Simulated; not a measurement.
Input for the program: U-CCSD(T)/cc-pV(T+d)Z on SO, 2S+1 = 3, a point of a bond scan (R = 4.023 Å). Files ending in .json are basis or fitting sets from the Basis Set Exchange.

Input:
```yaml
crystal:
  periodic: [false, false, false]
  atoms:
    - {symbol: S, position_ang: [-0.00000000, -0.00000000, -0.49664829]}
    - {symbol: O, position_ang: [0.00000000, 0.00000000, 3.52620289]}
basis:
  gaussian:
    orbitals: cc-pV_T+d_Z.json
magnetization: {spin_polarized: true, initial_magnetization: 2}
correlation: {method: ccsd_t, electrons: outside_noble_gas}
scf: {omitted_lower_state_checks: [cluster_reference]}
```

It printed:

```
WARN dft: RAYON_NUM_THREADS=2 ignored (pool sized by the plan → 2); use --threads N
Functional definition: HF
these checks for a lower state are left out or cut short: cluster_reference
integrals: 0.06 GiB planned
406 factors; integrals over basis functions are off by at most 2.0e-4 eV
mean field: 0.11 GiB planned
mean field evaluation 1: about -12810.1236 eV, gradient 5.3e1 eV
mean field evaluation 2: about -12810.1249 eV, gradient 5.3e1 eV
mean field evaluation 4: about -12819.6820 eV, gradient 4.0e1 eV
mean field evaluation 8: about -12849.0206 eV, gradient 3.1e0 eV
mean field evaluation 16: about -12849.0706 eV, gradient 3.3e-3 eV
mean field evaluation 32: about -12851.5371 eV, gradient 1.2e-2 eV
mean field evaluation 64: about -12846.7242 eV, gradient 1.5e1 eV
mean field evaluation 96: about -12852.0563 eV, gradient 5.2e-3 eV
mean field evaluation 128: about -12849.0647 eV, gradient 1.8e-2 eV
mean field evaluation 160: about -12851.5159 eV, gradient 1.1e-3 eV
mean field evaluation 192: about -12847.9780 eV, gradient 2.3e1 eV
mean field evaluation 224: about -12852.0557 eV, gradient 8.7e-2 eV
mean field evaluation 256: about -12852.0510 eV, gradient 7.1e-5 eV
mean field evaluation 288: about -12852.0436 eV, gradient 5.8e-2 eV
mean field evaluation 320: about -12852.0510 eV, gradient 5.2e-5 eV
mean field evaluation 352: about -12852.0564 eV, gradient 2.9e-4 eV
mean field evaluation 384: about -12852.0317 eV, gradient 6.3e-1 eV
mean field evaluation 416: about -12852.0350 eV, gradient 8.9e-2 eV
mean field evaluation 448: about -12852.0564 eV, gradient 2.7e-3 eV
mean field evaluation 480: about -12852.0564 eV, gradient 2.0e-3 eV
mean field evaluation 512: about -12851.5373 eV, gradient 1.4e-1 eV
mean field evaluation 544: about -12852.0563 eV, gradient 7.0e-3 eV
mean field evaluation 576: about -12852.0501 eV, gradient 1.1e-1 eV
mean field evaluation 608: about -12851.5161 eV, gradient 1.3e0 eV
mean field evaluation 640: about -12852.0563 eV, gradient 1.2e-2 eV
mean field evaluation 672: about -12852.0563 eV, gradient 6.5e-3 eV
mean field evaluation 704: about -12852.0381 eV, gradient 8.8e-1 eV
mean field evaluation 736: about -12852.0395 eV, gradient 4.5e-3 eV
mean field evaluation 768: about -12849.0705 eV, gradient 4.2e-2 eV
mean field -12852.05637141 eV, -472.3043602126 hartree, gradient 3.4e-10 eV, S^2 3.038674; 36 other end points of the search recorded, 0 dependent functions left out
6 core orbitals not correlated
reference -12852.05637141 eV, -472.3043602126 hartree; 7, 5 occupied and 56, 58 virtual orbitals, 406 factors
second order -6.91548114 eV of doubles, -0.00000000 eV of singles
coupled cluster: 0.18 GiB planned
cycle   1  -7.77847257 eV  change   -8.6e-1 eV  update   5.9e-2
cycle   2  -8.07396435 eV  change   -3.0e-1 eV  update   2.6e-2
cycle   3  -8.10514975 eV  change   -3.1e-2 eV  update   1.5e-2
cycle   4  -8.12073523 eV  change   -1.6e-2 eV  update   1.1e-2
cycle   5  -8.14643814 eV  change   -2.6e-2 eV  update   8.3e-3
cycle   6  -8.15421437 eV  change   -7.8e-3 eV  update   3.1e-3
cycle   7  -8.15568061 eV  change   -1.5e-3 eV  update   9.4e-4
cycle   8  -8.15605304 eV  change   -3.7e-4 eV  update   4.6e-4
cycle   9  -8.15593246 eV  change    1.2e-4 eV  update   1.9e-4
cycle  10  -8.15585422 eV  change    7.8e-5 eV  update   7.2e-5
cycle  11  -8.15583923 eV  change    1.5e-5 eV  update   3.8e-5
cycle  12  -8.15583442 eV  change    4.8e-6 eV  update   2.7e-5
cycle  13  -8.15584327 eV  change   -8.9e-6 eV  update   2.2e-5
cycle  14  -8.15584111 eV  change    2.2e-6 eV  update   1.4e-5
coupled cluster: 0.18 GiB planned
perturbative correction -0.27819538 eV, -0.0102234916 hartree
WARN: the results are in doubt because among natural orbitals full CI differs from the method by -0.289 eV
Total energy: -12860.49040789 eV, -472.6143053366 hartree
In doubt: among natural orbitals full CI differs from the method by -0.289 eV
Checks for a lower state left out: cluster_reference
```

The calculation finished and met its thresholds. Its determinant has ⟨S²⟩ = 3.04, a mixture of spin states.

Warnings raised: large difference.

Cost: roughly 13 core-seconds.
